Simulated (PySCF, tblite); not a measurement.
Isomers of C5H11P. Method: GFN2-xTB as coded in tblite; computed harmonic values from a numerical Hessian at the method's own geometry, unscaled. Errors from tens to a few hundred cm⁻¹ against measured bands are possible. Modes of hydrogen on phosphorus can be 10 to 20 % off. One conformer each.

Electronic energies: PBE0-D3(BJ)/def2-SVP at its own geometries (PySCF, gas phase).

```
  SMILES  electronic energy, lowest = 0 (kJ/mol)
CCPC1CC1                                    41.9
CCP1CCC1                                     0.0
 C=CCPCC                                    39.0
CCCP1CC1                                     7.6
```

Task: How do GFN2-xTB zero-point energies change the relative energies?

Result: 
```tsv
SMILES	ZPE (kJ/mol)	of it from modes above 1550 cm⁻¹	electronic (kJ/mol)	with ZPE, lowest = 0 (kJ/mol)	lowest mode (cm⁻¹)	rings
CCP1CCC1	387.3	196.7	0.0	0.0	81	1
CCCP1CC1	385.8	198.0	7.6	6.1	56	1
C=CCPCC	375.3	203.6	39.0	27.0	50	0
CCPC1CC1	380.7	194.5	41.9	35.3	62	1
```

The zero-point energies span 12.0 kJ/mol, from `C=CCPCC` to `CCP1CCC1`. The order is unchanged.

Task: And how do the electronic energies of GFN2-xTB itself compare?

Result: `CCP1CCC1` 0.0; `CCCP1CC1` 28.3; `C=CCPCC` 64.0; `CCPC1CC1` 39.8 kJ/mol, lowest = 0. Against the energies above, taken from the same isomer `CCP1CCC1`, the largest difference is 25.0 kJ/mol. The two levels were optimised apart and needn't hold the same conformer.

Task: What do entropy and thermal enthalpy add at 298.15 K and 1 bar (rigid rotor, harmonic oscillator, one conformer each)?

Result: 
```csv
SMILES,point group,symmetry number,S (J/(mol K)),H − H(0) (kJ/mol),ZPE + H − H(0) − TS (kJ/mol)
CCP1CCC1,C1,1,354.5,22.30,303.9
CCCP1CC1,C1,1,360.2,22.75,301.2
C=CCPCC,C1,1,384.7,25.28,285.8
CCPC1CC1,C1,1,366.0,23.27,294.8
```

Wall time of the runs with 17 atoms in the input: PBE0-D3(BJ)/def2-SVP geometry optimisation in PySCF (4 runs), 24 to 79 s each. They ran on one thread of various AMD EPYC, Arm Neoverse and Intel Xeon processors. The times give a sense of scale. The hosts were shared, so the times are rough.
